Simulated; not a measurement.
input.yaml

```yaml
crystal:
  periodic: [false, false, false]
  atoms:
    - { symbol: Si, position_ang: [-0.6545, 0.1663, -0.1679] }
    - { symbol: H, position_ang: [0.1161, -1.4672, -0.6804] }
    - { symbol: H, position_ang: [-1.9687, -0.4521, -0.3139] }
    - { symbol: H, position_ang: [-0.9055, 1.6053, -0.3818] }
    - { symbol: C, position_ang: [0.1972, 0.0774, 1.5251] }
    - { symbol: H, position_ang: [0.6261, -1.1046, -1.4339] }
    - { symbol: O, position_ang: [0.5977, 0.1248, -1.8049] }
    - { symbol: H, position_ang: [-0.2976, 0.7402, 2.2275] }
    - { symbol: H, position_ang: [0.1742, -0.9225, 1.9464] }
    - { symbol: H, position_ang: [1.2368, 0.3829, 1.464] }
    - { symbol: H, position_ang: [0.8783, 0.8495, -2.3801] }
basis:
  gaussian: { orbitals: def2-SVP }
hamiltonian:
  xc: revpbe
relax:
  f_tol: 0.15
  max_steps: 25
  restrain:
    - { distance: [0, 6], at: 1.77, k: 30.0 }
    - { distance: [5, 1], at: 0.62, k: 30.0 }
    - { distance: [0, 1], at: 2.72, k: 30.0 }
    - { distance: [5, 6], at: 2.27, k: 30.0 }
output:
  orbitals: {}
```

Command:

```bash
$ dft run input.yaml --threads 2 --pin off --max-ram 3072MiB --backend cpu --events-out ev --progress --plain --runs-dir out
```

Hardware: 2 threads of Intel(R) Xeon(R) Platinum 8488C (Sapphire Rapids), on a shared host.

**Question.** Roughly how long does this run take, and how much memory?

**Answer.** 10 s, with a peak of 0.14 GiB, for 10 ionic steps.
